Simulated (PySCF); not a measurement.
# SiH3Cl (SiClH3): PBE0/STO-3G

Aim: the vertical ionisation energy of SiH3Cl (SiClH3) at PBE0/STO-3G, from 2 runs. Input form: a Python script.

The calculation is run with PySCF 2.14.0.

10 further runs of the same task are left out: 1 that didn't finish, 9 set aside as unsound or not needed.

**1. The molecule**

The species is SiH3Cl (5 atoms), meant as a singlet with charge 0. SMILES: `[H][Si]([H])([H])Cl`. The shape is that of a GFN2-xTB optimisation.

Bond lengths: Si1–Cl2 2.010 Å, Si1–H3 1.458 Å, Si1–H4 1.458 Å, Si1–H5 1.458 Å. Angles: Cl2–Si1–H3 108.3°, Cl2–Si1–H4 108.2°, Cl2–Si1–H5 108.0°, H3–Si1–H4 110.8°, H3–Si1–H5 110.8°, H4–Si1–H5 110.7°.

**2. The energy at PBE0/STO-3G**

Input file calc.py:

```python
from pyscf import gto, dft

molecule = gto.M(
    atom=[
    ('Si', (0.000290, 0.001940, -0.129410)),
    ('Cl', (0.010690, -0.020840, 1.880630)),
    ('H', (1.382330, 0.011210, -0.594910)),
    ('H', (-0.700750, 1.203700, -0.566480)),
    ('H', (-0.692550, -1.196020, -0.589840)),
],
    verbose=3,
    charge=0,
    max_memory=1860,
    basis='sto-3g',
)

myscf = dft.RKS(molecule, xc='pbe0')
myscf.grids.level = 5
myscf.conv_tol = 1e-10
myscf.kernel()
if not myscf.converged:
    myscf = myscf.newton().run(myscf.mo_coeff, myscf.mo_occ)

etot = myscf.e_tot
print('Final energy', etot)
```

Launch:

```console
$ OMP_NUM_THREADS=1 python calc.py
```

Log:

```text
converged SCF energy = -742.905930219893
Final energy -742.9059302198925
```

It took 2.6 s on 1 thread of Arm Neoverse V1, shared host; peak memory 0.2 GiB.

**3. The doublet cation at the same level**

Input file run.py:

```python
from pyscf import gto, dft

molecule = gto.Mole()
molecule.atom = '''
Si     0.000548     0.003666    -0.244549
Cl     0.020201    -0.039382     3.553876
H      2.612225     0.021184    -1.124217
H     -1.324226     2.274663    -1.070492
H     -1.308730    -2.260150    -1.114636
'''
molecule.verbose = 3
molecule.unit = 'bohr'
molecule.basis = 'sto-3g'
molecule.max_memory = 1860
molecule.spin = 1
molecule.charge = 1
molecule.build()

mf = dft.UKS(molecule, xc='pbe0')
mf.grids.level = 5
mf.conv_tol = 1e-10
mf.kernel()
if not mf.converged:
    mf = mf.newton().run(mf.mo_coeff, mf.mo_occ)

e_tot = mf.e_tot
print('E(%s) = %.9f' % ('PBE0', e_tot))
```

Launch:

```console
$ OMP_NUM_THREADS=1 python run.py
```

Log:

```text
WARN: HOMO -0.352717913244557 >= LUMO -0.352717913244558

converged SCF energy = -742.533152523466  <S^2> = 0.75325805  2S+1 = 2.0032554
E(PBE0) = -742.533152523
```

Run time: 9.3 s. Hardware: 1 thread of Arm Neoverse V1, shared host; peak memory 0.21 GiB.

**4. Results**

Level: PBE0/STO-3G.

| quantity | value |
| --- | --- |
| singlet SiH3Cl: total energy | -742.90593 Eh |
| singlet SiH3Cl: dipole moment | 2.53 D |
| singlet SiH3Cl: HOMO energy | -6.70 eV |
| singlet SiH3Cl: LUMO energy | 5.17 eV |
| singlet SiH3Cl: HOMO–LUMO gap | 11.87 eV |
| doublet cation: total energy | -742.53315 Eh |
| doublet cation: HOMO energy (highest over α and β) | -15.34 eV |
| doublet cation: LUMO energy (lowest over α and β) | -13.39 eV |
| doublet cation: ⟨S²⟩ | 0.753 |
| vertical ionisation energy (to the doublet cation) | 10.144 eV |

**Reading.** Removing an electron at fixed nuclei costs 10.14 eV (979 kJ/mol). The negative HOMO energy of the first species, 6.70 eV, lies 3.45 eV below that difference. In a minimal basis such a difference can be off by several eV, whatever the method. Mulliken charges (doublet cation) run from +0.01 on H3 to +0.68 on Si1; they depend strongly on the basis.
